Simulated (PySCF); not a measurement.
Spectrum to structure. Method: TDDFT PBE0/def2-SVPD, vertical, gas phase, core orbitals frozen in the response in PySCF. Geometries: GFN2-xTB, one conformer each.

```json
{"state": "S1", "E (eV)": "5.38", "f": "0.0012"}
{"state": "S2", "E (eV)": "5.74", "f": "0.088"}
{"state": "S3", "E (eV)": "5.96", "f": "0.0010"}
{"state": "S4", "E (eV)": "6.29", "f": "0.0010"}
{"state": "S5", "E (eV)": "6.90", "f": "0.038"}
{"state": "S6", "E (eV)": "7.02", "f": "0.019"}
{"state": "S7", "E (eV)": "7.47", "f": "0.0001"}
{"state": "S8", "E (eV)": "7.66", "f": "0.035"}
```

Orbital energies (eV): HOMO-3 -9.76, HOMO-2 -9.67, HOMO-1 -8.98, HOMO -8.25, LUMO -1.77, LUMO+1 -0.61, LUMO+2 0.67.

Task: Which candidate is it?
A. `CN(C)C#N`
B. `C=C/N=C\C`
C. `FC1=NSC=N1`

Result: C. Its S1 lies at 5.38 eV; the nearest of the others has S1 at 6.09 eV. S1 is HOMO-1→LUMO (100%). Löwdin shares by element: HOMO sulfur 36%, carbon 30%, nitrogen 18% or more (atoms not listed hold the other 17%); LUMO nitrogen 32%, carbon 31% or more, sulfur 24%. At the same level the other candidates give, for their lowest levels:
- `CN(C)C#N`: 6.09 eV (f 0.000); 6.11 eV (f 0.028); 7.25 eV (f 0.002); 7.55 eV (f 0.001); 7.76 eV (f 0.068); T1 5.70 eV; HOMO -7.04, LUMO 0.30 eV
- `C=C/N=C\C`: 4.43 eV (f 0.042); 6.11 eV (f 0.039); 6.32 eV (f 0.047); 6.61 eV (f 0.192); 6.98 eV (f 0.058); T1 3.44 eV; HOMO -6.44, LUMO -0.55 eV
Triplets come from the Tamm–Dancoff approximation.

Time and hardware: 3 timed runs behind this (TDDFT PBE0/def2-SVPD; inputs of 7 to 12 atoms) needed 14 to 18 s of wall time each, on one thread of Intel Xeon Platinum 8488C (where recorded). Some hosts were shared with other jobs.
